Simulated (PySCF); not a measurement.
A molecule has these computed properties:

- mean static polarisability (PBE/def2-TZVPD, PySCF; gas phase, geometry PBE0-D3(BJ)/def2-TZVP): 51.0 bohr³
- dipole moment (PBE/def2-TZVPD, PySCF; gas phase, geometry PBE0-D3(BJ)/def2-TZVP): 1.56 D
- highest occupied level (PBE/def2-TZVPD, PySCF; gas phase, geometry TPSSh-D3(BJ)/def2-TZVP): -5.07 eV
- dipole moment (M06-2X/def2-TZVPD, PySCF; gas phase, geometry TPSSh-D3(BJ)/def2-TZVP): 1.61 D
- orbital gap (M06-2X/def2-TZVPD, PySCF; gas phase, geometry TPSSh-D3(BJ)/def2-TZVP): 8.00 eV
- orbital gap (PBE/def2-TZVPD, PySCF; gas phase, geometry PBE0-D3(BJ)/def2-TZVP): 4.73 eV
- dipole moment (PBE/def2-TZVPD, PySCF; gas phase, geometry TPSSh-D3(BJ)/def2-TZVP): 1.58 D
- orbital gap (PBE/def2-TZVPD, PySCF; gas phase, geometry TPSSh-D3(BJ)/def2-TZVP): 4.70 eV
- mean static polarisability (M06-2X/def2-TZVPD, PySCF; gas phase, geometry TPSSh-D3(BJ)/def2-TZVP): 48.9 bohr³

**Question.** To which candidate do these values belong?
A) F2S (SMILES FSF)
B) CH6Hf (SMILES [CH3][HfH3])
C) C2H6S (SMILES CSC)
D) F3S+ (SMILES F[S+](F)F)

**Answer.** C, C2H6S (SMILES CSC). The others differ: F2S (SMILES FSF) has mean static polarisability 25.3 bohr³ (PBE/def2-TZVPD, PySCF; gas phase, geometry r2SCAN-D4/def2-TZVP) and highest occupied level -5.85 eV (PBE/def2-TZVPD, PySCF; gas phase, geometry r2SCAN-D4/def2-TZVP); CH6Hf (SMILES [CH3][HfH3]) has highest occupied level -6.79 eV (PBE/def2-TZVPD, PySCF; gas phase, geometry r2SCAN-D4/def2-TZVP) and mean static polarisability 66.1 bohr³ (PBE/def2-TZVPD, PySCF; gas phase, geometry r2SCAN-D4/def2-TZVP); F3S+ (SMILES F[S+](F)F) has highest occupied level -17.46 eV (PBE/def2-TZVPD, PySCF; gas phase, geometry B3LYP-D3(BJ)/def2-TZVP) and mean static polarisability 20.8 bohr³ (PBE/def2-TZVPD, PySCF; gas phase, geometry B3LYP-D3(BJ)/def2-TZVP).
